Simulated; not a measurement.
# CH3AlN with multiplicity 2: molecular dynamics

Purpose: to follow the molecule's vibrations and see whether its bonds hold. The start is relaxed first. Runs: 166 steps of 1 fs under a Langevin thermostat at 300 K; 166 steps of 1 fs under a Langevin thermostat at 300 K; 166 steps of 0.5 fs at constant energy, with velocities drawn for 500 K. SMILES of the start: C=[N][AlH].

All numbers below are computed with an electronic-structure code (UHF/def2-SVP).

## (1) Starting point

Bond lengths: C1–N2 1.268 Å, N2–Al3 1.777 Å, C1–H4 1.092 Å, C1–H5 1.093 Å, Al3–H6 1.609 Å. Angles: C1–N2–Al3 149.0°, N2–C1–H4 121.6°, N2–C1–H5 122.9°, H4–C1–H5 115.4°, N2–Al3–H6 157.9°.

As a file:

```xyz
6

C    -0.8931   -0.1881   -0.8289
N    -0.0266   -0.4696    0.0538
Al    1.3649    0.0352    1.0372
H    -0.8189   -0.5765   -1.8464
H    -1.7953    0.3889   -0.6117
H     2.1690    0.8101    2.1961
```

## (2) Relaxing the start

File input.yaml:

```yaml
crystal:
  periodic: [false, false, false]
  atoms:
    - { symbol: C, position_ang: [-0.89305, -0.18812, -0.82891] }
    - { symbol: "N", position_ang: [-0.02664, -0.46959, 0.05379] }
    - { symbol: Al, position_ang: [1.36488, 0.03525, 1.03716] }
    - { symbol: H, position_ang: [-0.81888, -0.57653, -1.84644] }
    - { symbol: H, position_ang: [-1.79525, 0.38894, -0.61172] }
    - { symbol: H, position_ang: [2.16895, 0.81005, 2.19611] }
magnetization:
  spin_polarized: true
  initial_magnetization: 1
basis:
  gaussian: { orbitals: def2-SVP }
hamiltonian:
  xc: hf
relax:
  f_tol: 0.02
  max_steps: 40
output:
  orbitals: {}
```

Run with:

```
$ dft run input.yaml --threads 1 --pin off --max-ram 2048MiB --backend cpu --events-out ev --progress --plain --runs-dir out
```

What it wrote (excerpt; [...] marks lines left out):

```text
Warning: RAYON_NUM_THREADS=1 ignored (pool sized by the plan → 1); use --threads N
[...]
Functional definition: HF
[...]
658 factors; integrals over basis functions are off by at most 3.5e-4 eV
[...]
mean field -9136.16114510 eV, -335.7477293700 hartree, gradient 8.4e-6 eV, S^2 0.777100; 3 other end points of the search recorded, 0 dependent functions left out
[...]
reference -9136.16114510 eV, -335.7477293700 hartree; 15, 14 occupied and 46, 47 virtual orbitals, 658 factors
relax step   1: F+E_penalty+E_count = -9136.16114510 eV  Δ(F+E_penalty+E_count) = +0.000e0 eV  max|allowed force component| = 1.775e0 eV/Å  Δτ_max = 0.0000 Å  (441 SCF iters, accepted)
[...]
relax step   4: F+E_penalty+E_count = -9136.94125681 eV  Δ(F+E_penalty+E_count) = -2.371e-1 eV  max|allowed force component| = 1.248e0 eV/Å  Δτ_max = 0.1174 Å  (86 SCF iters, accepted)
[...]
relax step   7: F+E_penalty+E_count = -9137.25506014 eV  Δ(F+E_penalty+E_count) = -9.714e-2 eV  max|allowed force component| = 1.211e0 eV/Å  Δτ_max = 0.1984 Å  (107 SCF iters, accepted)
[...]
relax step  10: F+E_penalty+E_count = -9137.39119318 eV  Δ(F+E_penalty+E_count) = +3.671e-3 eV  max|allowed force component| = 9.953e-2 eV/Å  Δτ_max = 0.1341 Å  (94 SCF iters, rejected (line search))
[...]
relax step  13: F+E_penalty+E_count = -9137.40420949 eV  Δ(F+E_penalty+E_count) = -4.613e-4 eV  max|allowed force component| = 2.200e-2 eV/Å  Δτ_max = 0.0313 Å  (82 SCF iters, accepted)
[...]
relax step  14: F+E_penalty+E_count = -9137.40450584 eV  Δ(F+E_penalty+E_count) = -2.963e-4 eV  max|allowed force component| = 5.403e-3 eV/Å  Δτ_max = 0.0138 Å  (74 SCF iters, accepted)
658 factors; integrals over basis functions are off by at most 4.0e-4 eV
[...]
mean field -9137.40450584 eV, -335.7934220343 hartree, gradient 2.3e-5 eV, S^2 0.801529; 3 other end points of the search recorded, 0 dependent functions left out
[...]
reference -9137.40450584 eV, -335.7934220343 hartree; 15, 14 occupied and 46, 47 virtual orbitals, 658 factors
Total energy: -9137.40450584 eV, -335.7934220343 hartree
Atom 0 at    -0.861135    -0.164120    -0.757588 Å, force     0.005403     0.002421     0.000508 eV/Å
Atom 1 at     0.149721     0.105507    -0.090938 Å, force    -0.000569    -0.000352    -0.001217 eV/Å
Atom 2 at     1.627551     0.546778     0.741666 Å, force    -0.000190     0.002517    -0.003564 eV/Å
Atom 3 at    -0.955211    -1.084813    -1.347488 Å, force    -0.003356    -0.000425     0.000621 eV/Å
Atom 4 at    -1.736220     0.496705    -0.802881 Å, force    -0.001543    -0.001956    -0.000763 eV/Å
Atom 5 at     1.775304     0.099944     2.257218 Å, force     0.000254    -0.002205     0.004416 eV/Å
Dipole moment:    -0.152156     0.008408    -0.244762 e Å
```

It took 23 s on 1 thread of an Arm CPU, shared host; peak memory 0.12 GiB.

Step by step:

```tsv
step	energy from step 1 (eV)	largest force component (eV/Å)
1	0.0000	1.7745
2	-0.4911	0.9255
3	-0.5430	2.1200
4	-0.7801	1.2479
5	-0.8396	0.5090
6	-0.9968	0.4153
7	-1.0939	1.2114
8	-1.2099	0.5030
9	-1.2337	0.4749
10x	-1.2300	0.0995
11	-1.2400	0.2834
12	-1.2426	0.0376
13	-1.2431	0.0220
14	-1.2434	0.0054
```

Step 1 is the start. 1 step was tried and not accepted (marked x).

After: Bond lengths: C1–N2 1.241 Å, N2–Al3 1.753 Å, C1–H4 1.098 Å, C1–H5 1.098 Å, Al3–H6 1.587 Å. Angles: C1–N2–Al3 175.6°, N2–C1–H4 122.8°, N2–C1–H5 122.8°, H4–C1–H5 114.5°, N2–Al3–H6 117.5°.

## (3) Run 1

166 steps of 1 fs under a Langevin thermostat at 300 K, from the relaxed start.

File input.yaml:

```yaml
crystal:
  periodic: [false, false, false]
  atoms:
    - { symbol: C, position_ang: [-0.861135, -0.16412, -0.757588] }
    - { symbol: "N", position_ang: [0.149721, 0.105507, -0.090938] }
    - { symbol: Al, position_ang: [1.627551, 0.546778, 0.741666] }
    - { symbol: H, position_ang: [-0.955211, -1.084813, -1.347488] }
    - { symbol: H, position_ang: [-1.73622, 0.496705, -0.802881] }
    - { symbol: H, position_ang: [1.775304, 0.099944, 2.257218] }
magnetization:
  spin_polarized: true
  initial_magnetization: 1
basis:
  gaussian: { orbitals: def2-SVP }
hamiltonian:
  xc: hf
md:
  timestep: 1.0
  n_steps: 166
  ensemble: nvt_langevin
  temperature: 300.0
  initial_velocities: maxwell_boltzmann
  seed: 433891
  friction: 0.005
```

Run with:

```
$ dft run input.yaml --threads 1 --pin off --max-ram 2048MiB --backend cpu --events-out ev --progress --plain --runs-dir out
```

What it wrote (excerpt; [...] marks lines left out):

```text
Warning: RAYON_NUM_THREADS=1 ignored (pool sized by the plan → 1); use --threads N
[...]
Functional definition: HF
[...]
659 factors; integrals over basis functions are off by at most 2.4e-4 eV
[...]
mean field -9137.40450392 eV, -335.7934219638 hartree, gradient 3.8e-5 eV, S^2 0.801534; 1 other end points of the search recorded, 0 dependent functions left out
[...]
reference -9137.40450392 eV, -335.7934219638 hartree; 15, 14 occupied and 46, 47 virtual orbitals, 659 factors
md step     0: t =     0.00 fs  T =   250.0 K  F+E_penalty+E_count = -9137.40450392 eV  E_kin = 0.193890 eV  (150 SCF iters)
[...]
md step    21: t =    21.00 fs  T =   128.5 K  F+E_penalty+E_count = -9137.28300520 eV  E_kin = 0.099669 eV  (40 SCF iters)
[...]
md step    42: t =    42.00 fs  T =   171.9 K  F+E_penalty+E_count = -9137.27167836 eV  E_kin = 0.133357 eV  (38 SCF iters)
[...]
md step    63: t =    63.00 fs  T =   139.3 K  F+E_penalty+E_count = -9137.26290458 eV  E_kin = 0.108014 eV  (36 SCF iters)
[...]
md step    82: t =    82.00 fs  T =   273.0 K  F+E_penalty+E_count = -9137.33985007 eV  E_kin = 0.211739 eV  (37 SCF iters)
md step    83: t =    83.00 fs  T =   286.9 K  F+E_penalty+E_count = -9137.33187692 eV  E_kin = 0.222510 eV  (39 SCF iters)
```

## (4) The log goes on: dynamics from the start

Output, continued (excerpt; [...] marks lines left out):

```text
md step    84: t =    84.00 fs  T =   272.8 K  F+E_penalty+E_count = -9137.31755205 eV  E_kin = 0.211581 eV  (39 SCF iters)
[...]
md step   104: t =   104.00 fs  T =   126.4 K  F+E_penalty+E_count = -9137.25007968 eV  E_kin = 0.098003 eV  (41 SCF iters)
[...]
md step   124: t =   124.00 fs  T =   195.4 K  F+E_penalty+E_count = -9137.29771502 eV  E_kin = 0.151547 eV  (40 SCF iters)
[...]
md step   144: t =   144.00 fs  T =   261.4 K  F+E_penalty+E_count = -9137.27173914 eV  E_kin = 0.202718 eV  (41 SCF iters)
[...]
md step   164: t =   164.00 fs  T =   327.2 K  F+E_penalty+E_count = -9137.28048492 eV  E_kin = 0.253777 eV  (35 SCF iters)
[...]
md step   165: t =   165.00 fs  T =   283.6 K  F+E_penalty+E_count = -9137.25947665 eV  E_kin = 0.219987 eV  (39 SCF iters)
[...]
md step   166: t =   166.00 fs  T =   288.2 K  F+E_penalty+E_count = -9137.23733157 eV  E_kin = 0.223512 eV  (121 SCF iters)
Total energy: -9137.23733157 eV, -335.7872784931 hartree
Atom 0 at    -0.459335    -0.441171    -0.693688 Å, force     0.912025    -1.391105    -0.500013 eV/Å
Atom 1 at     0.162520     0.008204     0.290721 Å, force     0.356296     0.454669    -0.276443 eV/Å
Atom 2 at     1.668098     0.705602     0.981280 Å, force    -0.222268    -0.441286     0.314826 eV/Å
Atom 3 at     0.072522    -0.933171    -1.576840 Å, force    -0.678709     0.804656     0.816371 eV/Å
Atom 4 at    -1.548227    -0.557248    -0.732838 Å, force    -0.037661     0.327589     0.064406 eV/Å
Atom 5 at     2.459601    -0.102063     2.160165 Å, force    -0.329683     0.245478    -0.419148 eV/Å
Dipole moment:    -0.008995     0.005601    -0.313661 e Å
```

Wall time 2 min (1 thread of an Arm CPU, shared host); peak memory 0.22 GiB.

## (5) The trajectory

The trajectory, every 9 steps (energies from step 0):

```tsv
time (fs)	T (K)	potential energy change (meV/atom)
0.0	250	0.0
9.0	190	7.8
18.0	122	21.2
27.0	170	20.5
36.0	168	22.4
45.0	140	27.9
54.0	137	25.7
63.0	139	23.6
72.0	219	15.1
81.0	262	12.2
90.0	228	21.1
99.0	123	25.4
108.0	96	31.1
117.0	193	18.9
126.0	209	16.5
135.0	230	17.6
144.0	261	22.1
153.0	266	23.9
162.0	309	22.8
166.0	288	27.9
```

time (fs), T (K) and a bar:
```
      0.0        250 ####################
      7.0        170 ##########
     14.0        163 ##########
     22.0        138 #######
     29.0        162 #########
     36.0        168 ##########
     43.0        160 #########
     51.0        145 #######
     58.0         86 
     65.0        120 ####
     72.0        219 #################
     79.0        216 ################
     87.0        245 ####################
     94.0        194 #############
    101.0        140 #######
    108.0         96 #
    115.0        157 #########
    123.0        207 ###############
    130.0        211 ###############
    137.0        266 ######################
    144.0        261 ######################
    152.0        250 ####################
    159.0        328 ##############################
    166.0        288 #########################
```

Maxima of the velocity power spectrum (cm⁻¹, relative height; resolution about 400 cm⁻¹): 200 (100).

## (6) Positions and forces

Extended XYZ, with forces in eV/Å:

```xyz
6
time_fs=21.0 T=129 dE=0.1215
C    -0.844   -0.135   -0.780    0.402   -0.812   -0.905
N     0.152   -0.057   -0.047    0.486    0.566    0.328
Al    1.604    0.612    0.737   -0.470   -0.290   -0.555
H    -1.041   -1.048   -1.380   -0.118    0.247    0.321
H    -1.523    0.682   -1.006   -0.397    0.325    0.316
H     1.969    0.013    2.125    0.097   -0.036    0.495
6
time_fs=42.0 T=172 dE=0.1328
C    -0.821   -0.129   -0.733    0.273   -0.997   -0.837
N     0.216   -0.167   -0.055    0.466    0.447    0.496
Al    1.574    0.615    0.752    0.231    0.103   -0.040
H    -0.992   -0.873   -1.534   -0.248    0.196    0.291
H    -1.579    0.628   -0.626   -0.579    0.434    0.071
H     2.016    0.379    2.257   -0.142   -0.183    0.020
6
time_fs=62.0 T=146 dE=0.1425
C    -0.819   -0.182   -0.685   -0.148   -1.065   -0.232
N     0.270   -0.154   -0.084    0.267    0.526   -0.173
Al    1.597    0.634    0.785   -0.226   -0.130    0.236
H    -1.042   -0.871   -1.529    0.280    0.236    0.368
H    -1.683    0.395   -0.373   -0.294    0.521   -0.020
H     1.702    0.413    2.368    0.120   -0.089   -0.178
6
time_fs=83.0 T=287 dE=0.0726
C    -0.792   -0.290   -0.628    0.350   -0.987   -0.401
N     0.311   -0.019   -0.132   -0.320   -0.339   -0.075
Al    1.593    0.645    0.843    0.511    0.173    0.253
H    -0.987   -1.186   -1.278    0.306    0.733    0.416
H    -1.657    0.314   -0.423   -0.793    0.395   -0.036
H     1.788    0.075    2.325   -0.056    0.025   -0.157
6
time_fs=104.0 T=126 dE=0.1544
C    -0.746   -0.398   -0.572    0.800   -0.446   -0.280
N     0.315    0.086   -0.130   -0.434   -0.620    0.358
Al    1.624    0.647    0.926   -0.100    0.038   -0.714
H    -0.821   -1.420   -1.063    0.170    1.172    0.403
H    -1.680    0.158   -0.507   -0.390   -0.089   -0.044
H     1.861   -0.193    2.232   -0.045   -0.055    0.277
6
time_fs=124.0 T=195 dE=0.1068
C    -0.658   -0.444   -0.564    0.349   -0.270   -1.176
N     0.306    0.134   -0.037   -0.674   -0.472    0.145
Al    1.655    0.642    0.949    0.086    0.396   -0.428
H    -0.511   -1.316   -1.268   -0.248    0.660    0.731
H    -1.710   -0.112   -0.478    0.329   -0.079    0.166
H     1.739   -0.134    2.287    0.159   -0.235    0.562
6
time_fs=145.0 T=269 dE=0.1250
C    -0.566   -0.450   -0.652   -0.039   -1.723   -1.155
N     0.221    0.093    0.120    0.508    0.327    0.461
Al    1.679    0.649    0.957   -0.300    0.321   -0.248
H    -0.235   -1.093   -1.531   -0.233    0.760    0.773
H    -1.655   -0.496   -0.515   -0.028    0.520    0.028
H     1.971    0.046    2.379    0.092   -0.206    0.141
6
time_fs=166.0 T=288 dE=0.1672
C    -0.459   -0.441   -0.694    0.912   -1.391   -0.500
N     0.163    0.008    0.291    0.356    0.455   -0.276
Al    1.668    0.706    0.981   -0.222   -0.441    0.315
H     0.072   -0.933   -1.577   -0.679    0.805    0.816
H    -1.548   -0.557   -0.733   -0.038    0.328    0.064
H     2.460   -0.102    2.160   -0.330    0.245   -0.419
```

On run 1: Against a set 300 K the second half averages 219 K with a spread of 61 K. The bonds all hold.

## (7) Run 2

166 steps of 1 fs under a Langevin thermostat at 300 K, starting from the last frame of an earlier run, with new velocities.

File input.yaml:

```yaml
crystal:
  periodic: [false, false, false]
  atoms:
    - { symbol: C, position_ang: [-0.459335, -0.441171, -0.693688] }
    - { symbol: "N", position_ang: [0.16252, 0.008204, 0.290721] }
    - { symbol: Al, position_ang: [1.668098, 0.705602, 0.98128] }
    - { symbol: H, position_ang: [0.072522, -0.933171, -1.57684] }
    - { symbol: H, position_ang: [-1.548227, -0.557248, -0.732838] }
    - { symbol: H, position_ang: [2.459601, -0.102063, 2.160165] }
magnetization:
  spin_polarized: true
  initial_magnetization: 1
basis:
  gaussian: { orbitals: def2-SVP }
hamiltonian:
  xc: hf
md:
  timestep: 1.0
  n_steps: 166
  ensemble: nvt_langevin
  temperature: 300.0
  initial_velocities: maxwell_boltzmann
  seed: 289059
  friction: 0.005
```

Run with:

```
$ dft run input.yaml --threads 1 --pin off --max-ram 2048MiB --backend cpu --events-out ev --progress --plain --runs-dir out
```

What it wrote (excerpt; [...] marks lines left out):

```text
Warning: RAYON_NUM_THREADS=1 ignored (pool sized by the plan → 1); use --threads N
[...]
Functional definition: HF
[...]
659 factors; integrals over basis functions are off by at most 4.5e-4 eV
[...]
mean field -9137.23733294 eV, -335.7872785438 hartree, gradient 2.7e-5 eV, S^2 0.809919; 1 other end points of the search recorded, 0 dependent functions left out
[...]
reference -9137.23733294 eV, -335.7872785438 hartree; 15, 14 occupied and 46, 47 virtual orbitals, 659 factors
md step     0: t =     0.00 fs  T =   250.0 K  F+E_penalty+E_count = -9137.23733294 eV  E_kin = 0.193890 eV  (133 SCF iters)
[...]
md step    20: t =    20.00 fs  T =   193.8 K  F+E_penalty+E_count = -9137.21650469 eV  E_kin = 0.150287 eV  (39 SCF iters)
[...]
md step    40: t =    40.00 fs  T =   302.1 K  F+E_penalty+E_count = -9137.30701267 eV  E_kin = 0.234332 eV  (39 SCF iters)
[...]
md step    60: t =    60.00 fs  T =   208.5 K  F+E_penalty+E_count = -9137.24230010 eV  E_kin = 0.161700 eV  (40 SCF iters)
[...]
md step    80: t =    80.00 fs  T =   234.8 K  F+E_penalty+E_count = -9137.26359064 eV  E_kin = 0.182096 eV  (75 SCF iters)
md step    81: t =    81.00 fs  T =   239.3 K  F+E_penalty+E_count = -9137.26742054 eV  E_kin = 0.185562 eV  (82 SCF iters)
md step    82: t =    82.00 fs  T =   230.7 K  F+E_penalty+E_count = -9137.24851399 eV  E_kin = 0.178885 eV  (82 SCF iters)
```

## (8) More of the same log: dynamics from the last frame of an earlier run

Output, continued (excerpt; [...] marks lines left out):

```text
md step    83: t =    83.00 fs  T =   214.2 K  F+E_penalty+E_count = -9137.22800179 eV  E_kin = 0.166121 eV  (82 SCF iters)
[...]
md step   104: t =   104.00 fs  T =   314.5 K  F+E_penalty+E_count = -9137.27621819 eV  E_kin = 0.243875 eV  (84 SCF iters)
[...]
md step   125: t =   125.00 fs  T =   260.1 K  F+E_penalty+E_count = -9137.24420114 eV  E_kin = 0.201743 eV  (78 SCF iters)
[...]
md step   146: t =   146.00 fs  T =   166.9 K  F+E_penalty+E_count = -9137.10432846 eV  E_kin = 0.129413 eV  (38 SCF iters)
[...]
md step   165: t =   165.00 fs  T =   366.4 K  F+E_penalty+E_count = -9137.31652662 eV  E_kin = 0.284131 eV  (38 SCF iters)
[...]
md step   166: t =   166.00 fs  T =   365.8 K  F+E_penalty+E_count = -9137.32590041 eV  E_kin = 0.283724 eV  (127 SCF iters)
Total energy: -9137.32590041 eV, -335.7905333381 hartree
Atom 0 at    -0.964842     0.177882    -0.560424 Å, force    -1.970371     0.093721    -1.446254 eV/Å
Atom 1 at    -0.006214     0.313271     0.186798 Å, force     1.049303     0.127290     0.912993 eV/Å
Atom 2 at     1.501638     0.676898     1.015571 Å, force     0.237698     0.037947     0.057536 eV/Å
Atom 3 at    -1.375897    -0.795461    -0.918983 Å, force     0.430073     0.279419     0.370304 eV/Å
Atom 4 at    -1.561094     1.033711    -0.982336 Å, force     0.532659    -0.438535     0.386865 eV/Å
Atom 5 at     1.659535     0.885624     2.604282 Å, force    -0.279362    -0.099841    -0.281444 eV/Å
Dipole moment:    -0.174431    -0.016229    -0.233066 e Å
```

Run time: 2.4 min. Hardware: 1 thread of an Arm CPU, shared host; peak memory 0.22 GiB.

## (9) Frames and traces

The trajectory, every 7 steps (energies from step 0):

```tsv
time (fs)	T (K)	potential energy change (meV/atom)
0.0	250	0.0
7.0	206	8.3
14.0	226	-2.3
21.0	228	-1.8
28.0	249	-8.8
35.0	280	-10.4
42.0	249	-4.9
49.0	366	-16.5
56.0	191	2.3
63.0	163	-0.5
70.0	167	-3.9
77.0	246	-10.0
84.0	221	0.7
91.0	302	-13.0
98.0	284	-4.5
105.0	283	-2.5
112.0	342	-16.6
119.0	231	2.6
126.0	281	-1.8
133.0	240	4.0
140.0	299	0.6
147.0	194	17.9
154.0	286	-1.9
161.0	295	-6.4
166.0	366	-14.8
```

time (fs), T (K) and a bar:
```
      0.0        250 ############
      7.0        206 #######
     14.0        226 #########
     22.0        267 ##############
     29.0        186 ####
     36.0        303 ###################
     43.0        256 #############
     51.0        252 ############
     58.0        155 
     65.0        250 ############
     72.0        153 
     79.0        228 #########
     87.0        301 ###################
     94.0        214 ########
    101.0        392 ##############################
    108.0        257 #############
    115.0        295 ##################
    123.0        330 ######################
    130.0        275 ###############
    137.0        267 ##############
    144.0        219 ########
    152.0        307 ###################
    159.0        268 ##############
    166.0        366 ###########################
```

Maxima of the velocity power spectrum (cm⁻¹, relative height; resolution about 400 cm⁻¹): 200 (100), 1310 (62), 3160 (36).

## (10) Snapshots as a file

Positions (Å) and forces (eV/Å):

```xyz
6
time_fs=21.0 T=228 dE=-0.0109
C    -0.475   -0.480   -0.676   -0.253    0.363   -1.288
N     0.206    0.037    0.222    0.732   -0.468   -0.222
Al    1.657    0.674    0.996    0.043   -0.057    0.536
H    -0.113   -1.077   -1.582   -0.095    0.442    1.433
H    -1.536   -0.232   -0.732   -0.367   -0.376   -0.081
H     2.038    0.114    2.465   -0.060    0.095   -0.378
6
time_fs=42.0 T=249 dE=-0.0297
C    -0.548   -0.484   -0.650    0.143    0.599   -0.950
N     0.251    0.123    0.100   -0.384   -1.326   -0.624
Al    1.643    0.642    1.025    0.141    0.141   -0.061
H    -0.358   -1.425   -1.277    0.086    1.072    1.231
H    -1.514   -0.006   -0.887   -0.033   -0.466    0.146
H     1.729    0.104    2.498    0.047   -0.020    0.258
6
time_fs=62.0 T=156 dE=0.0205
C    -0.630   -0.396   -0.627    1.028   -1.338    0.786
N     0.310    0.193   -0.033   -1.218   -0.454   -0.355
Al    1.645    0.636    1.046   -0.115   -0.028   -0.599
H    -0.567   -1.543   -0.796   -0.271    1.861   -0.117
H    -1.593    0.071   -0.929    0.646   -0.064    0.063
H     1.528    0.161    2.542   -0.070    0.023    0.222
6
time_fs=83.0 T=214 dE=0.0093
C    -0.656   -0.257   -0.631    0.170   -2.117   -0.197
N     0.313    0.186   -0.003   -0.941    0.518   -0.367
Al    1.624    0.631    1.034    0.310    0.252    0.745
H    -0.586   -1.354   -0.947   -0.683    1.363   -0.029
H    -1.624    0.256   -0.858    0.887   -0.039    0.099
H     1.233    0.478    2.593    0.258    0.023   -0.250
6
time_fs=104.0 T=314 dE=-0.0389
C    -0.717   -0.118   -0.670    0.005   -1.613   -1.111
N     0.211    0.139    0.104    0.603    0.888    0.903
Al    1.645    0.634    1.059   -0.618   -0.054   -0.484
H    -0.713   -1.130   -1.197   -0.473    1.132    0.483
H    -1.566    0.547   -0.956    0.607   -0.185    0.353
H     1.614    0.743    2.652   -0.124   -0.169   -0.143
6
time_fs=124.0 T=291 dE=-0.0291
C    -0.741    0.016   -0.634   -1.623    0.343   -1.876
N     0.117    0.172    0.227    0.923   -0.308    0.712
Al    1.602    0.645    1.018    0.306    0.009   -0.246
H    -1.040   -0.963   -1.126    0.413    0.848    0.779
H    -1.278    0.911   -1.060    0.114   -0.881    0.252
H     1.781    0.677    2.569   -0.133   -0.011    0.379
6
time_fs=145.0 T=162 dE=0.1185
C    -0.830    0.112   -0.614   -3.184    1.644   -2.209
N     0.003    0.242    0.255    2.821   -0.674    1.611
Al    1.569    0.668    0.996   -0.678   -0.385   -0.056
H    -1.373   -0.799   -0.992    0.949    0.300    0.563
H    -1.235    1.063   -1.082    0.004   -1.043   -0.053
H     1.632    0.496    2.564    0.089    0.158    0.145
6
time_fs=166.0 T=366 dE=-0.0886
C    -0.965    0.178   -0.560   -1.970    0.094   -1.446
N    -0.006    0.313    0.187    1.049    0.127    0.913
Al    1.502    0.677    1.016    0.238    0.038    0.058
H    -1.376   -0.795   -0.919    0.430    0.279    0.370
H    -1.561    1.034   -0.982    0.533   -0.439    0.387
H     1.659    0.886    2.604   -0.279   -0.100   -0.281
```

On run 2: Against a set 300 K the second half averages 278 K with a spread of 48 K. The bonds all hold.

(Continued in part 2 of 2.)
